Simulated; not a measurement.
## C2F2O: structure from calculated spectroscopic constants

These gas-phase data were calculated for one isomer of C2F2O at B3LYP/6-31G* (harmonic, unscaled wavenumbers; equilibrium rotational constants with average atomic masses):

- rotational constants: 8.706, 6.509, 4.556 GHz
- all wavenumbers above 1500 cm⁻¹: 1515

Candidates:

(1) `FC1(F)[C]O1`, a singlet
(2) `O=C(F)[C]F`, a singlet
(3) `O=C=C(F)F`, a singlet

**Question.** Which candidate do the data belong to?

**Answer.** Candidate (1). No mode falls between 1680 and 1980 cm⁻¹, where the C=O stretch of (2) would stand. No mode falls between 1950 and 2350 cm⁻¹, where the C=C=X stretch of (3) would stand.

The same quantities for all candidates:

```
     rotational constants (GHz)  wavenumbers above 1500 cm⁻¹  E above the lowest, B3LYP/6-31G* (kcal/mol)
(1)         8.706, 6.509, 4.556                         1515                                         31.9
(2)          9.92, 4.231, 3.243                         1883                                         26.3
(3)         10.54, 3.891, 2.842                         2270                                          0.0
```

Harmonic stretches to hydrogen usually lie a few per cent above observed fundamentals. Each candidate is one conformer. Programs: an electronic-structure code.

Cost: 6 timed runs behind this (inputs of 5 atoms) needed 17 to 86 s of wall time each (median 48 s), on one thread of Intel Xeon at 2.5 GHz (Skylake/Cascade Lake). Launch command: `dft run input.yaml --threads 1 --pin off --max-ram 2610MiB --events-out events.jsonl --progress --plain --runs-dir runs`. The hosts were shared, so the times are rough. The program was a development build.
